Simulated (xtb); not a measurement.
xtb input:

```bash
xtb mol.xyz --gfn 2 --sp --chrg -1 --uhf 0
```
mol.xyz:
```
4

O     -1.05073224    -0.47616366    -0.00735618
C     -0.07562986     0.30382496     0.00787443
O      1.15136738     0.07188593    -0.00312174
H     -0.35130198     1.41127208     0.03657684
```

Q: What final total energy does it print?

A: -10.99719 Eh (GFN2-xTB).
